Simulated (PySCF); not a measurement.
A geometry optimisation, step by step.

Compound: C2HClN2O.
Numbering: `[Cl:1][c:2]1[n:3][cH:4][o:5][n:6]1` (hydrogens: H7 on C4)

Computed by this run: PBE0-D3(BJ)/def2-SVP geometry optimisation, gas phase (PySCF); density fitting, grid level 1; the optimiser is geomeTRIC in internal coordinates, started from a GFN2-xTB structure with every atom displaced at random (about 0.01 Å). The frame can shift and turn from step to step; on so coarse a grid that alone can change the energy by a few meV, and forces under 0.02 eV/Å are noise.

Step 0: E = -19616.8490 eV, largest atomic force 3.230 eV/Å
```
atom  x, y, z in Å  |  force x, y, z in eV/Å
Cl1     2.613   -0.424    0.035   -0.352   0.201  -0.002
C2      0.960   -0.026    0.011   -0.528   0.292  -0.035
N3     -0.036   -0.972   -0.045    2.731  -1.174   0.087
C4     -1.058   -0.250   -0.036   -3.225   0.128  -0.125
O5     -0.849    1.045    0.005    0.091   0.380   0.093
N6      0.496    1.205    0.043    1.224  -0.073  -0.011
H7     -2.093   -0.607   -0.062    0.059   0.245  -0.007
```

Step 1: E = -19616.9403 eV, largest atomic force 0.728 eV/Å
```
atom  x, y, z in Å  |  force x, y, z in eV/Å
Cl1     1.800   -0.658    0.127    0.081  -0.051   0.009
C2      0.152   -0.277    0.145    0.133   0.055   0.025
N3     -0.825   -1.219    0.107   -0.622   0.166  -0.043
C4     -1.894   -0.474    0.129    0.724  -0.066   0.051
O5     -1.619    0.824    0.184   -0.179   0.026  -0.003
N6     -0.259    0.962    0.197   -0.089  -0.046  -0.030
H7     -2.942   -0.761    0.114   -0.046  -0.084  -0.009
```

Step 2: E = -19616.9430 eV, largest atomic force 0.317 eV/Å
```
atom  x, y, z in Å  |  force x, y, z in eV/Å
Cl1     1.800   -0.667    0.134   -0.017   0.012  -0.005
C2      0.151   -0.278    0.143    0.089   0.178  -0.059
N3     -0.830   -1.219    0.096   -0.228   0.201   0.091
C4     -1.884   -0.468    0.133   -0.171  -0.184  -0.068
O5     -1.626    0.831    0.186    0.148  -0.207   0.000
N6     -0.265    0.962    0.191    0.184   0.029   0.041
H7     -2.932   -0.766    0.119   -0.006  -0.029   0.000
```

Step 3: E = -19616.9459 eV, largest atomic force 0.116 eV/Å
```
atom  x, y, z in Å  |  force x, y, z in eV/Å
Cl1     1.802   -0.669    0.131   -0.055   0.006  -0.007
C2      0.154   -0.275    0.141   -0.020   0.029   0.022
N3     -0.835   -1.212    0.103    0.085  -0.079  -0.009
C4     -1.889   -0.469    0.132   -0.035  -0.027  -0.006
O5     -1.622    0.828    0.186   -0.019   0.084  -0.004
N6     -0.259    0.964    0.192    0.018  -0.039  -0.004
H7     -2.937   -0.772    0.117    0.026   0.026   0.008
```

Step 4: E = -19616.9461 eV, largest atomic force 0.043 eV/Å
```
atom  x, y, z in Å  |  force x, y, z in eV/Å
Cl1     1.799   -0.670    0.128    0.008   0.006   0.005
C2      0.152   -0.274    0.144    0.043  -0.004   0.002
N3     -0.833   -1.214    0.105   -0.022   0.017  -0.006
C4     -1.888   -0.469    0.131    0.003  -0.014   0.006
O5     -1.622    0.829    0.184   -0.028   0.021   0.004
N6     -0.259    0.965    0.193    0.000  -0.030  -0.011
H7     -2.935   -0.770    0.117   -0.004   0.004   0.001
```

Step 5: E = -19616.9461 eV, largest atomic force 0.028 eV/Å
```
atom  x, y, z in Å  |  force x, y, z in eV/Å
Cl1     1.800   -0.669    0.129    0.002  -0.007   0.001
C2      0.153   -0.276    0.143   -0.010   0.013  -0.011
N3     -0.834   -1.214    0.103   -0.023   0.002   0.009
C4     -1.889   -0.469    0.132    0.024  -0.014   0.000
O5     -1.622    0.829    0.185    0.010  -0.006  -0.003
N6     -0.259    0.963    0.192    0.003   0.015   0.006
H7     -2.936   -0.768    0.118   -0.006  -0.004  -0.001
```

Step 6: E = -19616.9462 eV, largest atomic force under 0.02 eV/Å
```
atom  x, y, z in Å  |  force x, y, z in eV/Å
Cl1     1.799   -0.671    0.129   -0.001  -0.001  -0.001
C2      0.153   -0.275    0.142   -0.002   0.003   0.006
N3     -0.834   -1.214    0.104   -0.001   0.000  -0.001
C4     -1.889   -0.468    0.132   -0.002  -0.006   0.000
O5     -1.621    0.830    0.185    0.003   0.002  -0.001
N6     -0.259    0.963    0.191    0.002   0.000  -0.004
H7     -2.936   -0.768    0.118    0.001   0.002   0.002
```

Question: Summarise the path.

Answer: The energy falls by 0.0972 eV from step 0 to step 6; nine tenths of that is first reached at step 1. It falls at every step. The largest force goes from 3.230 to under 0.02 eV/Å. Among the bonds N3–C4 changes most, from 1.251 to 1.292 Å; the atoms move by 0.026 Å rms after alignment.

Question: Follow the three bonds and two angles with the largest change from start to end.

Answer: 
```tsv
step	E above end (eV)	largest force (eV/Å)	N3–C4 (Å)	O5–N6 (Å)	C4–O5 (Å)	N3–C4–H7 (°)	N3–C4–O5 (°)
0	0.0972	3.230	1.251	1.354	1.313	125.7	116.1
1	0.0058	0.728	1.302	1.367	1.328	129.8	112.9
2	0.0031	0.317	1.295	1.368	1.325	128.6	114.2
3	0.0003	0.116	1.291	1.369	1.325	128.6	113.6
4	0.0001	0.043	1.292	1.369	1.326	128.7	113.6
5	0.0000	0.028	1.292	1.369	1.326	128.8	113.6
6	0.0000	under 0.02	1.292	1.369	1.326	128.8	113.7
```

What follows is the cost of the whole optimisation. Hardware: one thread of an Arm Neoverse V1, shared host with 32 logical CPUs at a one-minute load of 21. Cost: 21 s of wall time, 0.37 GiB resident at most.
